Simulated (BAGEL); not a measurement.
**UHF/def2-SVPD (density fitting with qzvpp-jkfit) run of C2H4NS (SMILES CSC=[N])**

Aim: the vertical ionisation energy of C2H4NS at UHF/def2-SVPD (density fitting with qzvpp-jkfit), from 2 runs. 

The results are computed with BAGEL 1.2.2.

3 further runs of the same task are left out: 3 set aside as unsound or not needed.

### Step 1. The system as given

C2H4NS: 8 atoms, total charge 0, spin state doublet. SMILES: `CSC=[N]`. Geometry: relaxed at GFN2-xTB.

Bond lengths: C1–S2 1.819 Å, S2–C3 1.806 Å, C3–N4 1.208 Å, C1–H5 1.085 Å, C1–H6 1.086 Å, C1–H7 1.086 Å, C3–H8 1.093 Å. Angles: C1–S2–C3 100.7°, S2–C3–N4 127.7°, S2–C1–H5 105.9°, S2–C1–H6 110.2°, S2–C1–H7 110.2°, S2–C3–H8 107.0°, N4–C3–H8 125.3°, H5–C1–H6 109.6°, H5–C1–H7 109.6°, H6–C1–H7 111.2°.

### Step 2. A single-point energy at UHF/def2-SVPD (density fitting with qzvpp-jkfit)

Input file calc.json:

```json
{ "bagel": [

{
  "title": "molecule",
  "basis": "def2-svpd.json",
  "df_basis": "qzvpp-jkfit",
  "angstrom": true,
  "geometry": [
    { "atom": "C", "xyz": [   -0.143670,    1.056210,   -0.573500 ] },
    { "atom": "S", "xyz": [    0.719830,    0.379980,    0.878060 ] },
    { "atom": "C", "xyz": [    0.221470,   -1.353620,    0.787440 ] },
    { "atom": "N", "xyz": [    0.529800,   -2.250650,    1.535730 ] },
    { "atom": "H", "xyz": [    0.100290,    2.113270,   -0.598540 ] },
    { "atom": "H", "xyz": [   -1.217120,    0.931800,   -0.463180 ] },
    { "atom": "H", "xyz": [    0.216280,    0.577450,   -1.479830 ] },
    { "atom": "H", "xyz": [   -0.426880,   -1.454430,   -0.086180 ] }
  ]
},
{
  "title": "uhf",
  "nopen": 1
},
{
  "title": "print",
  "file": "orbitals.molden",
  "orbitals": true
}

]}
```

The basis set def2-SVPD is read from a file made from the Basis Set Exchange's data (not shown).

Run with:

```bash
BAGEL_NUM_THREADS=1 BAGEL calc.json > calc.out
```

The program printed:

```text
* using 1 threads per process

  ===============================================================
  ===============================================================

  *** Geometry ***

  { "atom" : "C", "xyz" : [     -0.271497,      1.995948,     -1.083758 ] },
  { "atom" : "S", "xyz" : [      1.360282,      0.718058,      1.659293 ] },
  { "atom" : "C", "xyz" : [      0.418518,     -2.557971,      1.488046 ] },
  { "atom" : "N", "xyz" : [      1.001177,     -4.253112,      2.902109 ] },
  { "atom" : "H", "xyz" : [      0.189521,      3.993502,     -1.131077 ] },
  { "atom" : "H", "xyz" : [     -2.300023,      1.760847,     -0.875283 ] },
  { "atom" : "H", "xyz" : [      0.408710,      1.091222,     -2.796473 ] },
  { "atom" : "H", "xyz" : [     -0.806686,     -2.748474,     -0.162857 ] },

  Number of auxiliary basis functions:      427

  Since a DF basis is specified, we compute 2- and 3-index integrals:
    o Being stored without compression. Storage requirement is 0.048 GB

  Number of basis functions:      119
  Number of electrons      :       39

    * METHOD: MOLECULE                             0.21

  *** Open-shell HF ***

  === Nuclear Repulsion ===
   144.5271307095

      * DIIS with orbital gradients will be used.

  === UHF iteration (def2-svpd.json) ===
      0       -529.58388114          0.02447682           0.16
      1       -529.70855273          0.01553650           0.16
      2       -529.74202407          0.01036543           0.16
      3       -529.76539661          0.00193663           0.17
      4       -529.76841902          0.00085184           0.15
      5       -529.76935331          0.00025825           0.12
      6       -529.76987513          0.00007383           0.12
      7       -529.77017939          0.00004218           0.12
      8       -529.77039572          0.00003472           0.12
      9       -529.77067014          0.00003426           0.12
     10       -529.77071386          0.00003207           0.12
     11       -529.77091648          0.00003224           0.13
     12       -529.77119005          0.00003036           0.12
     13       -529.77133051          0.00002088           0.12
     14       -529.77138698          0.00001113           0.12
     15       -529.77139803          0.00000788           0.12
     16       -529.77140281          0.00000391           0.12
     17       -529.77140275          0.00000135           0.12
     18       -529.77140287          0.00000077           0.12
     19       -529.77140290          0.00000037           0.12
     20       -529.77140290          0.00000017           0.12
     21       -529.77140290          0.00000008           0.12
     22       -529.77140290          0.00000004           0.13
     23       -529.77140290          0.00000003           0.12
     24       -529.77140290          0.00000002           0.12
     25       -529.77140290          0.00000001           0.12
    * SCF iteration converged.

    * S^2 (UHF) is 0.8841

    * Permanent dipole moment:
           (    0.635422,    -0.817442,     1.179975) a.u.

    * METHOD: UHF                                  3.53

    * METHOD: PRINT                                0.01

  ===============================================================
```

It took 4.2 s on 1 thread of Intel Xeon 6975P-C (Granite Rapids), shared host; peak memory 0.14 GiB.

### Step 3. The singlet cation

Input file calc.json:

```json
{ "bagel": [

{
  "title": "molecule",
  "basis": "def2-svpd.json",
  "df_basis": "qzvpp-jkfit",
  "angstrom": true,
  "geometry": [
    { "atom": "C", "xyz": [      -0.143670,       1.056210,      -0.573500 ] },
    { "atom": "S", "xyz": [       0.719830,       0.379980,       0.878060 ] },
    { "atom": "C", "xyz": [       0.221470,      -1.353620,       0.787440 ] },
    { "atom": "N", "xyz": [       0.529800,      -2.250650,       1.535730 ] },
    { "atom": "H", "xyz": [       0.100290,       2.113270,      -0.598540 ] },
    { "atom": "H", "xyz": [      -1.217120,       0.931800,      -0.463180 ] },
    { "atom": "H", "xyz": [       0.216280,       0.577450,      -1.479830 ] },
    { "atom": "H", "xyz": [      -0.426880,      -1.454430,      -0.086180 ] }
  ]
},

{ "title": "hf", "charge": 1 },

{ "title": "print", "file": "orbitals.molden", "orbitals": true }

]}
```

The basis set def2-SVPD is read from a file made from the Basis Set Exchange's data (not shown).

Run with:

```bash
BAGEL_NUM_THREADS=1 BAGEL calc.json > calc.out
```

The program printed:

```text
* using 1 threads per process

  ===============================================================
  ===============================================================

  *** Geometry ***

  { "atom" : "C", "xyz" : [     -0.271497,      1.995948,     -1.083758 ] },
  { "atom" : "S", "xyz" : [      1.360282,      0.718058,      1.659293 ] },
  { "atom" : "C", "xyz" : [      0.418518,     -2.557971,      1.488046 ] },
  { "atom" : "N", "xyz" : [      1.001177,     -4.253112,      2.902109 ] },
  { "atom" : "H", "xyz" : [      0.189521,      3.993502,     -1.131077 ] },
  { "atom" : "H", "xyz" : [     -2.300023,      1.760847,     -0.875283 ] },
  { "atom" : "H", "xyz" : [      0.408710,      1.091222,     -2.796473 ] },
  { "atom" : "H", "xyz" : [     -0.806686,     -2.748474,     -0.162857 ] },

  Number of auxiliary basis functions:      427

  Since a DF basis is specified, we compute 2- and 3-index integrals:
    o Being stored without compression. Storage requirement is 0.048 GB

  Number of basis functions:      119
  Number of electrons      :       39

    * METHOD: MOLECULE                             0.21

  *** RHF ***

  === Nuclear Repulsion ===
   144.5271307095

      * DIIS with orbital gradients will be used.

  === RHF iteration (def2-svpd.json) ===
      0       -529.27151451          0.01206407           0.08
      1       -529.37395426          0.00672807           0.08
      2       -529.40244888          0.00250467           0.07
      3       -529.40969542          0.00103655           0.07
      4       -529.41117958          0.00047380           0.07
      5       -529.41189348          0.00018443           0.08
      6       -529.41200934          0.00006029           0.12
      7       -529.41202119          0.00002308           0.07
      8       -529.41202277          0.00000794           0.07
      9       -529.41202289          0.00000309           0.07
     10       -529.41202291          0.00000138           0.07
     11       -529.41202291          0.00000059           0.07
     12       -529.41202291          0.00000027           0.07
     13       -529.41202291          0.00000013           0.07
     14       -529.41202291          0.00000007           0.07
     15       -529.41202291          0.00000004           0.07
     16       -529.41202291          0.00000002           0.07
     17       -529.41202291          0.00000001           0.07
     18       -529.41202291          0.00000001           0.07
    * SCF iteration converged.

    * Permanent dipole moment:
           (    0.664287,     0.431880,     0.780983) a.u.

    * METHOD: HF                                   1.61

    * METHOD: PRINT                                0.02

  ===============================================================
```

Run time: 2.2 s. Hardware: 1 thread of Intel Xeon 6975P-C (Granite Rapids), shared host; peak memory 0.14 GiB.

### Step 4. Summary of results

At UHF/def2-SVPD (density fitting with qzvpp-jkfit):

```
                                          quantity          value
                      doublet C2H4NS: total energy  -529.77140 Eh
                     doublet C2H4NS: dipole moment         3.99 D
                              doublet C2H4NS: ⟨S²⟩          0.884
                      singlet cation: total energy  -529.41202 Eh
                       singlet cation: HOMO energy      -16.43 eV
                       singlet cation: LUMO energy       -7.45 eV
                     singlet cation: HOMO–LUMO gap        8.98 eV
vertical ionisation energy (to the singlet cation)       9.779 eV
```

In words: Removing an electron at fixed nuclei costs 9.78 eV (226 kcal/mol). Only the singlet of the ionised species was computed; a triplet could lie lower. ⟨S²⟩ (doublet C2H4NS) is 0.88 where a pure doublet has 0.75: the reference is spin-contaminated.
